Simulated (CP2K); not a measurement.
# C2H4F3N (2,2,2-trifluoroethylamine): PM3

What is the energy difference between two shapes of C2H4F3N (2,2,2-trifluoroethylamine) at PM3? 

The calculation is run with CP2K 2026.2.

4 further runs of the same task are left out: 4 set aside as unsound or not needed.

### 1 Starting point

The species is C2H4F3N (10 atoms), meant as a singlet with charge 0. As SMILES, `NCC(F)(F)F`. The shape is that of a GFN2-xTB optimisation. This is one conformer, not always the lowest.

Bond lengths: N1–C2 1.445 Å, C2–C3 1.523 Å, C3–F4 1.343 Å, C3–F5 1.334 Å, C3–F6 1.343 Å, N1–H7 1.014 Å, N1–H8 1.012 Å, C2–H9 1.104 Å, C2–H10 1.093 Å. Some angles: N1–C2–C3 109.2°, C2–C3–F4 111.8°, C2–C3–F5 113.3°, C2–C3–F6 111.3°, F4–C3–F5 106.9°, F4–C3–F6 106.4°, F5–C3–F6 106.8°, N1–C2–H9 115.5°, N1–C2–H10 109.2°, C3–C2–H9 106.4°.

### 2 The energy at PM3

The input, molecule.xyz:

```xyz
10

N      0.427690    -1.310400    -0.244590
C      0.312440    -0.082210     0.508780
C     -0.371930     0.970580    -0.353270
F     -1.605980     0.588320    -0.719860
F      0.295730     1.250020    -1.473930
F     -0.514380     2.128430     0.311570
H     -0.484800    -1.661650    -0.513610
H      0.903070    -2.020850     0.296610
H     -0.275040    -0.150380     1.441120
H      1.313200     0.288140     0.747170
```

The input, molecule.inp:

```
&global
  project_name molecule
  run_type ENERGY
  print_level MEDIUM
&end

&force_eval
  method QS
  &dft
    &qs
      method PM3
      eps_default 1.0E-10
      &se
        &coulomb
          cutoff [angstrom] 50
          rc_range [angstrom] 0
        &end
        &exchange
          cutoff [angstrom] 50
          rc_range [angstrom] 0
        &end
      &end
    &end
    &poisson
      periodic NONE
      poisson_solver ANALYTIC
    &end
    &scf
      scf_guess ATOMIC
      eps_scf 1.0E-07
      max_scf 80
      added_mos 2
      &diagonalization
        algorithm STANDARD
      &end
      &mixing
        method DIRECT_P_MIXING
        alpha 0.4
      &end
    &end
    &print
      &moments
        periodic F
        reference COM
        max_moment 1
      &end
      &mo ON
        energies T
        occupation_numbers T
        ndigits 6
        &each
          qs_scf 0
        &end
        add_last NUMERIC
      &end
      &hirshfeld OFF
      &end
    &end
  &end
  &subsys
    &cell
      abc 10.9 12.1 10.9
      periodic NONE
    &end
    &topology
      coord_file_name molecule.xyz
      coord_file_format XYZ
      &center_coordinates
      &end
    &end
  &end
&end
```

On the command line:

```console
$ OMP_NUM_THREADS=1 cp2k.psmp molecule.inp > molecule.out
```

Standard output:

```text
CP2K| version string:                                       CP2K version 2026.2
[...]
 GLOBAL| Method name                                                        CP2K
[...]
 GLOBAL| Run type                                                         ENERGY
[...]
                             - Atoms:                                         10
[...]
                             - Spherical basis functions:                     28
[...]
 Number of electrons:                                                         38
[...]
     1 P_Mix/Diag. 0.40E+00    0.0     0.85420866       -58.6796495361 -5.87E+01
[...]
    18 DIIS/Diag.  0.50E-07    0.0     0.00000006       -65.5284578057 -2.42E-13
  *** SCF run converged in    18 steps ***
  Core-core repulsion energy [eV]:                           3563.00400217072956
  Core Hamiltonian energy [eV]:                             -3010.44286361228205
  Two-electron integral energy [eV]:                        -4671.36231487547320
  Electronic energy [eV]:                                   -5346.12402105001820
  Total energy [eV]:                                        -1783.12001887928886
  Atomic reference energy [eV]:                              1776.13439537632325
  Heat of formation [kcal/mol]:                              -161.09231768908990
[...]
 SE_DIPOLE| Moment [Debye]         -0.30208320       1.82373075      -2.20127568
 SE_DIPOLE| Derivative [a.u.]       0.00000000       0.00000000       0.00000000
 ENERGY| Total FORCE_EVAL ( QS ) energy [hartree]            -65.528457805708584
[...]
```

Wall time 1 s (1 thread of AMD EPYC 7R43 (Zen 3), shared host); peak memory 0.18 GiB.

### 3 The distorted shape at the same level

The input, molecule.xyz:

```xyz
10

N      0.436271    -1.379550    -0.167739
C      0.352044    -0.089111     0.316237
C     -0.471709     0.931177    -0.308575
F     -1.682573     0.581027    -0.655481
F      0.291855     1.388578    -1.533371
F     -0.487509     2.129929     0.287929
H     -0.374677    -1.785814    -0.511341
H      0.922242    -1.960959     0.268008
H     -0.406639    -0.175094     1.451538
H      1.415161     0.255669     0.803905
```

The input, job.inp:

```
&FORCE_EVAL
    METHOD Quickstep
    &DFT
        CHARGE 0
        MULTIPLICITY 1
        &QS
            METHOD PM3
            EPS_DEFAULT 1.0E-10
            &SE
                &COULOMB
                    CUTOFF [angstrom] 50
                    RC_RANGE [angstrom] 0
                &END COULOMB
                &EXCHANGE
                    CUTOFF [angstrom] 50
                    RC_RANGE [angstrom] 0
                &END EXCHANGE
            &END SE
        &END QS
        &POISSON
            PERIODIC NONE
            POISSON_SOLVER ANALYTIC
        &END POISSON
        # SCF settings
        &SCF
            SCF_GUESS ATOMIC
            EPS_SCF 1.0E-07
            MAX_SCF 80
            ADDED_MOS 2
            &DIAGONALIZATION
                ALGORITHM STANDARD
            &END DIAGONALIZATION
            &MIXING
                METHOD DIRECT_P_MIXING
                ALPHA 0.4
            &END MIXING
        &END SCF
        &PRINT
            &MOMENTS
                PERIODIC F
                REFERENCE COM
                MAX_MOMENT 1
            &END MOMENTS
            &MO ON
                ENERGIES T
                OCCUPATION_NUMBERS T
                NDIGITS 6
                &EACH
                    QS_SCF 0
                &END EACH
                ADD_LAST NUMERIC
            &END MO
            &HIRSHFELD OFF
            &END HIRSHFELD
        &END PRINT
    &END DFT
    # atoms, cell and kinds
    &SUBSYS
        &CELL
            ABC [angstrom] 11.1 12.1 11
            PERIODIC NONE
        &END CELL
        &TOPOLOGY
            COORD_FILE_NAME molecule.xyz
            COORD_FILE_FORMAT XYZ
            &CENTER_COORDINATES
            &END CENTER_COORDINATES
        &END TOPOLOGY
    &END SUBSYS
&END FORCE_EVAL

&GLOBAL
    PROJECT job
    RUN_TYPE ENERGY
    PRINT_LEVEL MEDIUM
&END GLOBAL
```

On the command line:

```console
$ OMP_NUM_THREADS=1 cp2k.psmp job.inp > job.out
```

Standard output:

```text
CP2K| version string:                                       CP2K version 2026.2
[...]
 GLOBAL| Method name                                                        CP2K
[...]
 GLOBAL| Run type                                                         ENERGY
[...]
                             - Atoms:                                         10
[...]
                             - Spherical basis functions:                     28
[...]
 Number of electrons:                                                         38
[...]
     1 P_Mix/Diag. 0.40E+00    0.0     0.79836291       -58.7087367313 -5.87E+01
[...]
    19 DIIS/Diag.  0.49E-07    0.0     0.00000008       -65.4373500888 -2.70E-13
  *** SCF run converged in    19 steps ***
  Core-core repulsion energy [eV]:                           3514.78785649037036
  Core Hamiltonian energy [eV]:                             -3009.16387131928377
  Two-electron integral energy [eV]:                        -4572.52967398753572
  Electronic energy [eV]:                                   -5295.42870831305208
  Total energy [eV]:                                        -1780.64085182268195
  Atomic reference energy [eV]:                              1776.13439537632325
  Heat of formation [kcal/mol]:                              -103.92136266729129
[...]
 SE_DIPOLE| Moment [Debye]         -0.13943378       2.32914264      -2.26729322
 SE_DIPOLE| Derivative [a.u.]       0.00000000       0.00000000       0.00000000
 ENERGY| Total FORCE_EVAL ( QS ) energy [hartree]            -65.437350088817894
[...]
```

Run time: 1 s. Hardware: 1 thread of AMD EPYC 7R43 (Zen 3), shared host; peak memory 0.18 GiB.

### 4 Summary of results

At PM3:

| quantity | value |
| --- | --- |
| first shape: total energy | -65.52846 Eh |
| first shape: dipole moment | 2.87 D |
| first shape: HOMO energy | -10.10 eV |
| first shape: LUMO energy | 1.25 eV |
| first shape: HOMO–LUMO gap | 11.36 eV |
| first shape: heat of formation | -161.1 kcal/mol |
| distorted shape: total energy | -65.43735 Eh |
| distorted shape: dipole moment | 3.25 D |
| distorted shape: HOMO energy | -9.32 eV |
| distorted shape: LUMO energy | 0.79 eV |
| distorted shape: HOMO–LUMO gap | 10.11 eV |
| distorted shape: heat of formation | -103.9 kcal/mol |
| energy change with the atoms displaced | 2.479 eV |

**Reading.** With the atoms displaced the energy rises by 2.48 eV (57 kcal/mol). The first shape isn't relaxed at this level, so the change isn't measured from a minimum.
